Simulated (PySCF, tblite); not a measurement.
# C4H8O: protonation, part 2 of 3

tblite 0.8.0 and PySCF 2.14.0. Atoms count from 0. The steps go on from the part before.

### 12 Single point (C₄H₈O): wB97X-D3(BJ)/def2-TZVP in N,N-dimethylformamide

Geometry: PBE0-D3(BJ)/def2-SVP.

The job: settings as JSON, then the geometry in Å.

```
{"job": {"kind": "sp", "xc": "wB97X", "basis": "def2-TZVP", "d3": "d3bj", "grid": 2, "solvent": "N,N-dimethylformamide"}, "charge": 0, "multiplicity": 1}
C      2.217503    -0.230812    -0.146684
C      1.443670     0.564468     0.601819
O      0.105518     0.639227     0.624718
C     -0.614870    -0.213485    -0.235108
C     -2.087939     0.043357    -0.038198
H      1.825147    -0.951269    -0.865623
H      3.300007    -0.161359    -0.037626
H      1.874860     1.275740     1.313348
H     -0.313803    -0.023855    -1.282933
H     -0.360512    -1.266863    -0.011003
H     -2.680910    -0.606675    -0.697883
H     -2.381467    -0.156310     1.002731
H     -2.333637     1.090251    -0.268866
```

The program printed:

```text
final grid: 99016 points
cycle   1  E = -232.6251570981  dE = -3.954e-04  |g| = 1.180e-02  |ddm| = 1.055e-01
cycle   2  E = -232.6251908392  dE = -3.374e-05  |g| = 1.003e-02  |ddm| = 3.109e-02
cycle   3  E = -232.6252085361  dE = -1.770e-05  |g| = 2.231e-03  |ddm| = 7.504e-03
cycle   4  E = -232.6252106469  dE = -2.111e-06  |g| = 9.446e-04  |ddm| = 6.536e-03
cycle   5  E = -232.6252109952  dE = -3.483e-07  |g| = 1.528e-04  |ddm| = 2.527e-03
cycle   6  E = -232.6252110100  dE = -1.483e-08  |g| = 4.691e-05  |ddm| = 4.164e-04
cycle   7  E = -232.6252110120  dE = -2.051e-09  |g| = 1.724e-05  |ddm| = 1.565e-04
converged SCF energy = -232.6252110120
```

Wall time 6.8 s (1 thread of AMD EPYC 7R13, shared host); peak memory 0.81 GiB.

### 13 Single point (C₄H₉O+, C/C=[O+]\CC): wB97X-D3(BJ)/def2-TZVP in N,N-dimethylformamide

Geometry: PBE0-D3(BJ)/def2-SVP.

The job: settings as JSON, then the geometry in Å.

```
{"job": {"kind": "sp", "xc": "wB97X", "basis": "def2-TZVP", "d3": "d3bj", "grid": 2, "solvent": "N,N-dimethylformamide"}, "charge": 1, "multiplicity": 1}
C      2.291203     0.039664    -0.384604
C      1.371932     0.764323     0.480426
O      0.133843     0.640087     0.547355
C     -0.675060    -0.300562    -0.272827
C     -2.110648    -0.116013     0.108938
H      1.833641    -0.700238    -1.049551
H      3.052961    -0.435409     0.262768
H      1.763606     1.523359     1.178000
H     -0.468112    -0.044226    -1.322018
H     -0.291107    -1.306099    -0.047262
H     -2.716985    -0.808190    -0.493640
H     -2.278967    -0.349934     1.168994
H     -2.453847     0.906622    -0.099087
H      2.863383     0.787253    -0.966625
```

The program printed:

```text
final grid: 104392 points
cycle   1  E = -233.0571215989  dE = -1.068e-03  |g| = 1.858e-02  |ddm| = 1.506e-01
cycle   2  E = -233.0572094306  dE = -8.783e-05  |g| = 1.479e-02  |ddm| = 4.273e-02
cycle   3  E = -233.0572506530  dE = -4.122e-05  |g| = 4.634e-03  |ddm| = 1.014e-02
cycle   4  E = -233.0572566970  dE = -6.044e-06  |g| = 1.583e-03  |ddm| = 8.144e-03
cycle   5  E = -233.0572576789  dE = -9.820e-07  |g| = 2.612e-04  |ddm| = 3.636e-03
cycle   6  E = -233.0572577072  dE = -2.830e-08  |g| = 9.540e-05  |ddm| = 5.293e-04
cycle   7  E = -233.0572577111  dE = -3.812e-09  |g| = 3.004e-05  |ddm| = 1.734e-04
converged SCF energy = -233.0572577111
```

Run time: 7.7 s. Hardware: 1 thread of AMD EPYC 7R13, shared host; peak memory 0.81 GiB.

### 14 Relaxing the molecule with GFN2-xTB

This step treats C₄H₉O+, `C=C[OH+]CC`.

The job: settings as JSON, then the geometry in Å.

```
{"job": {"kind": "relax", "xc": "GFN2-xTB", "basis": "xTB"}, "charge": 1, "multiplicity": 1}
C      2.233700    -0.236900    -0.152000
C      1.432900     0.573100     0.578800
O      0.123000     0.631600     0.627900
C     -0.617400    -0.198900    -0.255700
C     -2.091200     0.039500    -0.026900
H      1.814100    -0.953000    -0.874400
H      3.300400    -0.155500    -0.048600
H      1.886300     1.284800     1.318400
H     -0.304800    -0.030700    -1.284200
H     -0.369900    -1.269500    -0.005700
H     -2.687800    -0.610600    -0.704800
H     -2.389900    -0.163000     1.002600
H     -2.344800     1.092600    -0.252300
H      0.122100     0.193300     1.500700
```

The program printed:

```text
step      E/eV     max force
  0    -453.95258    7.076
  1    -454.33573    3.917
  2    -454.43857    1.900
  3    -454.51071    1.085
  4    -454.58327    0.792
  5    -454.64311    1.034
  6    -454.68692    0.811
  7    -454.71495    0.539
  8    -454.72869    0.487
  9    -454.74008    0.378
 10    -454.74755    0.217
 11    -454.75157    0.158
 12    -454.75474    0.165
 13    -454.75834    0.180
 14    -454.76149    0.164
 15    -454.76344    0.113
 16    -454.76458    0.106
 17    -454.76557    0.103
 18    -454.76641    0.089
 19    -454.76690    0.044
 20    -454.76718    0.043
 21    -454.76748    0.049
 22    -454.76794    0.067
 23    -454.76852    0.080
 24    -454.76912    0.067
 25    -454.76978    0.077
 26    -454.77059    0.103
 27    -454.77161    0.099
 28    -454.77273    0.103
 29    -454.77380    0.080
 30    -454.77489    0.088
 31    -454.77606    0.131
 32    -454.77723    0.097
 33    -454.77795    0.056
 34    -454.77837    0.050
 35    -454.77864    0.053
 36    -454.77889    0.061
 37    -454.77905    0.030
 38    -454.77915    0.024
 39    -454.77921    0.023
 40    -454.77928    0.025
 41    -454.77936    0.029
 42    -454.77945    0.022
 43    -454.77953    0.022
 44    -454.77961    0.025
 45    -454.77973    0.039
 46    -454.77992    0.050
 47    -454.78020    0.048
 48    -454.78049    0.037
 49    -454.78076    0.041
 50    -454.78100    0.043
 51    -454.78126    0.055
 52    -454.78155    0.049
 53    -454.78180    0.036
 54    -454.78199    0.031
 55    -454.78213    0.028
 56    -454.78221    0.021
 57    -454.78227    0.014
 58    -454.78229    0.012
 59    -454.78230    0.009
```

Step by step: (not every step is listed)

```csv
step,energy from step 0 (eV),largest force (eV/Å)
0,0.0000,7.0757
1,-0.3832,3.9166
2,-0.4860,1.9000
3,-0.5581,1.0854
4,-0.6307,0.7925
5,-0.6905,1.0344
6,-0.7343,0.8109
7,-0.7624,0.5386
8,-0.7761,0.4867
12,-0.8022,0.1649
16,-0.8120,0.1060
20,-0.8146,0.0428
24,-0.8165,0.0668
28,-0.8202,0.1026
32,-0.8246,0.0969
36,-0.8263,0.0610
40,-0.8267,0.0245
44,-0.8270,0.0249
48,-0.8279,0.0371
52,-0.8290,0.0488
54,-0.8294,0.0313
55,-0.8295,0.0275
56,-0.8296,0.0205
57,-0.8297,0.0144
58,-0.8297,0.0121
59,-0.8297,0.0095
```

Distances of close pairs at the start and the end, largest changes first:

```csv
bond,before (Å),after (Å),change (Å)
C1–O2,1.312,1.439,+0.127
O2–C3,1.421,1.472,+0.051
C1–H7,1.122,1.079,-0.043
C0–C1,1.353,1.311,-0.042
C3–H9,1.127,1.093,-0.034
C4–H10,1.113,1.087,-0.026
C0–H5,1.100,1.076,-0.025
C4–H12,1.106,1.087,-0.019
```

The next job starts from the end point, and lists it.

### 15 Infrared spectrum with GFN2-xTB

The job: settings as JSON, then the geometry in Å.

```
{"job": {"kind": "ir", "xc": "GFN2-xTB", "basis": "xTB"}, "charge": 1, "multiplicity": 1}
C      2.286834    -0.246148    -0.167625
C      1.576482     0.501319     0.641793
O      0.149784     0.668196     0.561909
C     -0.634363    -0.244751    -0.285833
C     -2.098654    -0.012482     0.004719
H      1.880418    -0.855823    -0.955228
H      3.357209    -0.264410    -0.058698
H      1.979112     1.130799     1.420683
H     -0.387024     0.017545    -1.315776
H     -0.339407    -1.276408    -0.076396
H     -2.692489    -0.633984    -0.659974
H     -2.352480    -0.285506     1.027243
H     -2.374478     1.023838    -0.173799
H     -0.244038     0.674526     1.460873
```

The program printed:

```text
mode    cm-1     km/mol
  1      89.7      3.58
  2     130.8      3.62
  3     201.9      1.39
  4     241.4      2.76
  5     348.5      3.19
  6     514.8     13.62
  7     613.1     68.26
  8     746.6    139.05
  9     818.7      6.01
 10     851.2      4.60
 11     876.3     48.08
 12     889.9      4.77
 13     991.8     63.17
 14    1009.9     23.36
 15    1013.4     49.90
 16    1090.9     90.60
 17    1115.3      8.36
 18    1203.5     43.78
 19    1224.0     62.00
 20    1243.5     10.51
 21    1289.2      9.85
 22    1351.3     11.84
 23    1409.4     28.07
 24    1445.0      3.29
 25    1463.2     10.29
 26    1470.2     23.30
 27    1697.1     58.25
 28    2983.8      3.35
 29    3016.0      0.83
 30    3043.3      4.93
 31    3061.3      2.17
 32    3071.3      1.34
 33    3093.6      3.41
 34    3126.0     16.36
 35    3153.8      5.03
 36    3211.7    106.77
ZPE 317.616  H(298)-E 337.554  G(298)-E 240.001 kJ/mol  S 327.20 J/(mol K)
```

The strongest bands and the atoms that carry them (share of the mass-weighted mode):

```csv
cm⁻¹,km/mol,atoms
613,68.3,"H13 24 %, C1 23 %, H6 21 %, H5 17 %"
747,139.1,"H13 41 %, O2 20 %, C1 16 %"
992,63.2,"H5 51 %, H7 30 %"
1013,49.9,"C3 24 %, H10 23 %, C4 21 %"
1091,90.6,"H13 20 %, H8 15 %, C3 14 %, H11 11 %"
1224,62.0,"H9 35 %, H13 33 %, H8 13 %"
1697,58.2,"C1 48 %, C0 45 %"
3212,106.8,H13 94 %
```

### 16 Geometry optimisation at PBE0-D3(BJ)/def2-SVP

This step treats C4H9O+, `C=C[OH+]CC`.

The job, as its differences from that of step 15:

```diff
@@ -1,2 +1,2 @@
-{"job": {"kind": "ir", "xc": "GFN2-xTB", "basis": "xTB"}, "charge": 1, "multiplicity": 1}
+{"job": {"xc": "PBE0", "basis": "def2-SVP", "d3": "d3bj", "grid": 1, "kind": "geom"}, "charge": 1, "multiplicity": 1}
 C      2.286834    -0.246148    -0.167625
```

The program printed:

```text
step   0  E = -232.29504303  max force = 0.023292
step   1  E = -232.29809491  max force = 0.004888
step   2  E = -232.29822836  max force = 0.001585
step   3  E = -232.29826384  max force = 0.000744
step   4  E = -232.29828495  max force = 0.000463
step   5  E = -232.29829480  max force = 0.000374
optimisation converged
```

Run time: 19 s. Hardware: 1 thread of AMD EPYC 7R13, shared host.

Step by step:

```csv
step,energy from step 0 (eV),largest force component (eV/Å)
0,0.0000,1.1977
1,-0.0830,0.2514
2,-0.0867,0.0815
3,-0.0876,0.0383
4,-0.0882,0.0238
5,-0.0885,0.0192
```

Distances of close pairs at the start and the end, largest changes first:

```csv
bond,before (Å),after (Å),change (Å)
O2–C3,1.472,1.498,+0.026
C0–H6,1.076,1.092,+0.016
C0–H5,1.076,1.091,+0.015
C3–C4,1.511,1.497,-0.014
C4–H10,1.087,1.100,+0.014
C4–H11,1.088,1.101,+0.013
C4–H12,1.087,1.099,+0.012
C1–H7,1.079,1.091,+0.011
```

The next job starts from the end point, and lists it.

```csv
at the end point,value
point group (found at 0.08 Å tolerance),C1
"rotational constants (GHz, main isotopes)","15.288, 2.622, 2.311"
```

### 17 Harmonic vibrations (C4H9O+, C=C[OH+]CC): PBE0-D3(BJ)/def2-SVP

The job: settings as JSON, then the geometry in Å.

```
{"job": {"xc": "PBE0", "basis": "def2-SVP", "d3": "d3bj", "grid": 2, "kind": "hessian"}, "charge": 1, "multiplicity": 1}
C      2.303999    -0.236091    -0.138801
C      1.591282     0.502046     0.688570
O      0.157868     0.544994     0.641856
C     -0.659696    -0.285674    -0.298576
C     -2.104897     0.016791    -0.052413
H      1.890940    -0.899486    -0.900214
H      3.391416    -0.171137    -0.058967
H      1.951153     1.191739     1.453274
H     -0.309424     0.031154    -1.288701
H     -0.381885    -1.331214    -0.103793
H     -2.697396    -0.582334    -0.760286
H     -2.427588    -0.277098     0.958890
H     -2.340357     1.075097    -0.232198
H     -0.251885     0.633561     1.522998
```

The program printed:

```text
coarse grid: 11016 points
cycle   1  E = -232.2146909508  dE =  6.985e-01  |g| = 3.938e-01  |ddm| = 3.501e+00
cycle   2  E = -232.1910487254  dE =  2.364e-02  |g| = 4.990e-01  |ddm| = 9.272e-01
cycle   3  E = -232.2554552515  dE = -6.441e-02  |g| = 9.959e-02  |ddm| = 5.000e-01
cycle   4  E = -232.2576220224  dE = -2.167e-03  |g| = 3.376e-02  |ddm| = 9.959e-02
cycle   5  E = -232.2578595635  dE = -2.375e-04  |g| = 7.760e-03  |ddm| = 2.867e-02
cycle   6  E = -232.2578705064  dE = -1.094e-05  |g| = 2.651e-03  |ddm| = 6.995e-03
cycle   7  E = -232.2578719113  dE = -1.405e-06  |g| = 4.802e-04  |ddm| = 2.020e-03
final grid: 104392 points
cycle   8  E = -232.2982900374  dE = -2.796e-05  |g| = 1.010e-02  |ddm| = 2.794e-02
cycle   9  E = -232.2982749553  dE =  1.508e-05  |g| = 1.369e-02  |ddm| = 1.597e-02
cycle  10  E = -232.2983117495  dE = -3.679e-05  |g| = 1.486e-03  |ddm| = 8.963e-03
cycle  11  E = -232.2983122626  dE = -5.131e-07  |g| = 2.524e-04  |ddm| = 1.378e-03
cycle  12  E = -232.2983122756  dE = -1.302e-08  |g| = 1.230e-04  |ddm| = 3.080e-04
cycle  13  E = -232.2983122794  dE = -3.799e-09  |g| = 1.700e-05  |ddm| = 1.096e-04
cycle  14  E = -232.2983122795  dE = -5.974e-11  |g| = 5.835e-06  |ddm| = 1.817e-05
converged SCF energy = -232.2983122795

mode    cm-1
  1      91.1
  2     111.4
  3     202.7
  4     266.7
  5     355.7
  6     466.4
  7     557.0
  8     691.8
  9     786.7
 10     835.0
 11     892.1
 12     940.7
 13     958.4
 14     995.9
 15    1049.5
 16    1135.8
 17    1159.5
 18    1280.9
 19    1323.7
 20    1368.5
 21    1386.0
 22    1406.3
 23    1426.7
 24    1456.8
 25    1476.0
 26    1491.6
 27    1750.8
 28    3068.5
 29    3120.8
 30    3166.7
 31    3186.0
 32    3201.9
 33    3213.5
 34    3274.0
 35    3307.8
 36    3718.7
ZPE 329.699  H(298)-E 349.769  G(298)-E 251.929 kJ/mol  S 328.16 J/(mol K)
```

Run time: 2.5 min. Hardware: 1 thread of AMD EPYC 7R13, shared host; peak memory 1.7 GiB.

Zero-point energy 329.70 kJ/mol (xTB gave 317.62).

### 18 Single point (C4H9O+, C=C[OH+]CC): wB97X-D3(BJ)/def2-TZVP

Geometry: PBE0-D3(BJ)/def2-SVP.

The job, as its differences from that of step 17:

```diff
@@ -1,2 +1,2 @@
-{"job": {"xc": "PBE0", "basis": "def2-SVP", "d3": "d3bj", "grid": 2, "kind": "hessian"}, "charge": 1, "multiplicity": 1}
+{"job": {"kind": "sp", "xc": "wB97X", "basis": "def2-TZVP", "d3": "d3bj", "grid": 2}, "charge": 1, "multiplicity": 1}
 C      2.303999    -0.236091    -0.138801
```

The program printed:

```text
coarse grid: 11016 points
cycle   1  E = -232.8801437143  dE =  9.402e-01  |g| = 4.383e-01  |ddm| = 2.448e+00
cycle   2  E = -232.9149324925  dE = -3.479e-02  |g| = 3.187e-01  |ddm| = 6.019e-01
cycle   3  E = -232.9368988226  dE = -2.197e-02  |g| = 5.973e-02  |ddm| = 2.000e-01
cycle   4  E = -232.9377861656  dE = -8.873e-04  |g| = 2.626e-02  |ddm| = 6.612e-02
cycle   5  E = -232.9379345250  dE = -1.484e-04  |g| = 6.822e-03  |ddm| = 2.162e-02
cycle   6  E = -232.9379467657  dE = -1.224e-05  |g| = 2.729e-03  |ddm| = 7.386e-03
cycle   7  E = -232.9379488524  dE = -2.087e-06  |g| = 1.054e-03  |ddm| = 2.949e-03
final grid: 104392 points
cycle   8  E = -232.9275847285  dE = -5.332e-05  |g| = 5.594e-03  |ddm| = 3.401e-02
cycle   9  E = -232.9275851763  dE = -4.478e-07  |g| = 5.558e-03  |ddm| = 5.469e-03
cycle  10  E = -232.9275899710  dE = -4.795e-06  |g| = 4.761e-04  |ddm| = 2.242e-03
cycle  11  E = -232.9275900127  dE = -4.172e-08  |g| = 2.003e-04  |ddm| = 5.251e-04
cycle  12  E = -232.9275900232  dE = -1.051e-08  |g| = 4.805e-05  |ddm| = 1.844e-04
cycle  13  E = -232.9275900238  dE = -5.988e-10  |g| = 1.532e-05  |ddm| = 5.546e-05
converged SCF energy = -232.9275900238
```

Run time: 9.3 s. Hardware: 1 thread of AMD EPYC 7R13, shared host; peak memory 0.7 GiB.

### 19 Single point (C4H9O+, C=C[OH+]CC): wB97X-D3(BJ)/def2-TZVP in N,N-dimethylformamide

Geometry: PBE0-D3(BJ)/def2-SVP.

The job, as its differences from that of step 18:

```diff
@@ -1,2 +1,2 @@
-{"job": {"kind": "sp", "xc": "wB97X", "basis": "def2-TZVP", "d3": "d3bj", "grid": 2}, "charge": 1, "multiplicity": 1}
+{"job": {"kind": "sp", "xc": "wB97X", "basis": "def2-TZVP", "d3": "d3bj", "grid": 2, "solvent": "N,N-dimethylformamide"}, "charge": 1, "multiplicity": 1}
 C      2.303999    -0.236091    -0.138801
```

The program printed:

```text
final grid: 104392 points
cycle   1  E = -233.0245261801  dE = -1.673e-03  |g| = 2.425e-02  |ddm| = 2.068e-01
cycle   2  E = -233.0246576677  dE = -1.315e-04  |g| = 1.806e-02  |ddm| = 5.658e-02
cycle   3  E = -233.0247310814  dE = -7.341e-05  |g| = 4.781e-03  |ddm| = 1.327e-02
cycle   4  E = -233.0247391603  dE = -8.079e-06  |g| = 1.789e-03  |ddm| = 9.750e-03
cycle   5  E = -233.0247402781  dE = -1.118e-06  |g| = 5.474e-04  |ddm| = 3.205e-03
cycle   6  E = -233.0247403917  dE = -1.136e-07  |g| = 1.974e-04  |ddm| = 7.365e-04
cycle   7  E = -233.0247404100  dE = -1.829e-08  |g| = 6.672e-05  |ddm| = 3.970e-04
cycle   8  E = -233.0247404122  dE = -2.188e-09  |g| = 1.318e-05  |ddm| = 1.443e-04
converged SCF energy = -233.0247404122
```

It took 9.8 s on 1 thread of AMD EPYC 7R13, shared host; peak memory 0.81 GiB.

### 20 Protonation: wB97X-D3(BJ)/def2-TZVP

This step combines the energies above: geometries from PBE0-D3(BJ)/def2-SVP, zero-point and thermal terms from PBE0-D3(BJ)/def2-SVP.

The job: settings as JSON, then the geometry in Å.

```
{"job": {"kind": "pa", "geom": {"xc": "PBE0", "basis": "def2-SVP", "d3": "d3bj", "grid": 1}, "hess": 1, "level": {"xc": "wB97X", "basis": "def2-TZVP", "d3": "d3bj", "solvents": ["N,N-dimethylformamide"]}}, "charge": 0, "multiplicity": 1}
C      2.217503    -0.230812    -0.146684
C      1.443670     0.564468     0.601819
O      0.105518     0.639227     0.624718
C     -0.614870    -0.213485    -0.235108
C     -2.087939     0.043357    -0.038198
H      1.825147    -0.951269    -0.865623
H      3.300007    -0.161359    -0.037626
H      1.874860     1.275740     1.313348
H     -0.313803    -0.023855    -1.282933
H     -0.360512    -1.266863    -0.011003
H     -2.680910    -0.606675    -0.697883
H     -2.381467    -0.156310     1.002731
H     -2.333637     1.090251    -0.268866
```

Output (the driver's rows laid out field by field):

```text
protonation site by site, wB97X-D3(BJ)/def2-TZVP // PBE0-D3(BJ)/def2-SVP

row 1
  formula                 C4H9O
  charge                  1
  multiplicity            1
  smiles                  C/C=[O+]\CC
  kept                    yes
  pieces                  1
  point_group             Cs
  atom                    0
  element                 C
  electronic              905.18
  enthalpy                880.45
  free_energy             852.48
  solution                N,N-dimethylformamide 1081.64
  share_gas               1.0
  share_solution          N,N-dimethylformamide 1.0

row 2
  formula                 C4H9O
  charge                  1
  multiplicity            1
  smiles                  C=C[OH+]CC
  kept                    yes
  pieces                  1
  point_group             C1
  atom                    2
  element                 O
  electronic              806.53
  enthalpy                780.61
  free_energy             751.99
  solution                N,N-dimethylformamide 994.42
  share_gas               2.483e-18
  share_solution          N,N-dimethylformamide 5.245e-16
```

Run time: 9 min. Hardware: 1 thread of AMD EPYC 7R13, shared host; peak memory 0.81 GiB.

Energy given off on adding a proton (kJ/mol, gas phase, 298 K for the thermal columns):

```csv
site,product,electronic,enthalpy,free energy
C0,C/C=[O+]\CC,905.2,880.5,852.5
O2,C=C[OH+]CC,806.5,780.6,752.0
```

Free energies in a continuum (kJ/mol, same sign; the bare proton is left unsolvated, so these are no solution acidities or basicities): N,N-dimethylformamide: C0 1081.6, O2 994.4.

### 21 Single point (C4H8O): M06-2X/def2-TZVP

Geometry: PBE0-D3(BJ)/def2-SVP.

The job, as its differences from that of step 20:

```diff
@@ -1,2 +1,2 @@
-{"job": {"kind": "pa", "geom": {"xc": "PBE0", "basis": "def2-SVP", "d3": "d3bj", "grid": 1}, "hess": 1, "level": {"xc": "wB97X", "basis": "def2-TZVP", "d3": "d3bj", "solvents": ["N,N-dimethylformamide"]}}, "charge": 0, "multiplicity": 1}
+{"job": {"kind": "sp", "xc": "M06-2X", "basis": "def2-TZVP", "grid": 3}, "charge": 0, "multiplicity": 1}
 C      2.217503    -0.230812    -0.146684
```

The program printed:

```text
coarse grid: 45680 points
cycle   1  E = -232.3631567355  dE =  6.840e-01  |g| = 4.899e-01  |ddm| = 2.422e+00
cycle   2  E = -232.3674382603  dE = -4.282e-03  |g| = 5.064e-01  |ddm| = 6.197e-01
cycle   3  E = -232.4110771738  dE = -4.364e-02  |g| = 6.889e-02  |ddm| = 3.182e-01
cycle   4  E = -232.4116889809  dE = -6.118e-04  |g| = 3.398e-02  |ddm| = 5.014e-02
cycle   5  E = -232.4119405904  dE = -2.516e-04  |g| = 8.607e-03  |ddm| = 2.624e-02
cycle   6  E = -232.4119570941  dE = -1.650e-05  |g| = 2.398e-03  |ddm| = 6.960e-03
cycle   7  E = -232.4119585143  dE = -1.420e-06  |g| = 3.775e-04  |ddm| = 1.814e-03
final grid: 149024 points
cycle   8  E = -232.4130816295  dE = -7.709e-06  |g| = 1.134e-03  |ddm| = 1.066e-02
cycle   9  E = -232.4130816584  dE = -2.892e-08  |g| = 1.207e-03  |ddm| = 1.580e-03
cycle  10  E = -232.4130819685  dE = -3.101e-07  |g| = 2.007e-04  |ddm| = 7.716e-04
cycle  11  E = -232.4130819761  dE = -7.560e-09  |g| = 1.164e-04  |ddm| = 2.312e-04
cycle  12  E = -232.4130819790  dE = -2.896e-09  |g| = 1.755e-05  |ddm| = 9.015e-05
converged SCF energy = -232.4130819790
```

Wall time 14 s (1 thread of AMD EPYC 7R13, shared host); peak memory 0.67 GiB.

### 22 Single point (C4H9O+, C/C=[O+]\CC): M06-2X/def2-TZVP

Geometry: PBE0-D3(BJ)/def2-SVP.

The job: settings as JSON, then the geometry in Å.

```
{"job": {"kind": "sp", "xc": "M06-2X", "basis": "def2-TZVP", "grid": 3}, "charge": 1, "multiplicity": 1}
C      2.291203     0.039664    -0.384604
C      1.371932     0.764323     0.480426
O      0.133843     0.640087     0.547355
C     -0.675060    -0.300562    -0.272827
C     -2.110648    -0.116013     0.108938
H      1.833641    -0.700238    -1.049551
H      3.052961    -0.435409     0.262768
H      1.763606     1.523359     1.178000
H     -0.468112    -0.044226    -1.322018
H     -0.291107    -1.306099    -0.047262
H     -2.716985    -0.808190    -0.493640
H     -2.278967    -0.349934     1.168994
H     -2.453847     0.906622    -0.099087
H      2.863383     0.787253    -0.966625
```

The program printed:

```text
coarse grid: 48152 points
cycle   1  E = -232.6778883245  dE =  9.704e-01  |g| = 5.335e-01  |ddm| = 2.446e+00
cycle   2  E = -232.6774166239  dE =  4.717e-04  |g| = 6.174e-01  |ddm| = 6.633e-01
cycle   3  E = -232.7446088506  dE = -6.719e-02  |g| = 1.064e-01  |ddm| = 2.994e-01
cycle   4  E = -232.7464728170  dE = -1.864e-03  |g| = 4.277e-02  |ddm| = 7.123e-02
cycle   5  E = -232.7468472710  dE = -3.745e-04  |g| = 4.575e-03  |ddm| = 3.073e-02
cycle   6  E = -232.7468529894  dE = -5.718e-06  |g| = 2.122e-03  |ddm| = 4.599e-03
final grid: 158832 points
cycle   7  E = -232.7476010586  dE = -7.327e-06  |g| = 2.997e-03  |ddm| = 1.128e-02
cycle   8  E = -232.7476005694  dE =  4.892e-07  |g| = 3.685e-03  |ddm| = 3.057e-03
cycle   9  E = -232.7476028370  dE = -2.268e-06  |g| = 4.110e-04  |ddm| = 1.604e-03
cycle  10  E = -232.7476028732  dE = -3.619e-08  |g| = 1.708e-04  |ddm| = 2.941e-04
cycle  11  E = -232.7476028795  dE = -6.310e-09  |g| = 2.880e-05  |ddm| = 1.287e-04
converged SCF energy = -232.7476028795
```

Wall time 14 s (1 thread of AMD EPYC 7R13, shared host); peak memory 0.76 GiB.

(Part 2 of 3 ends here.)
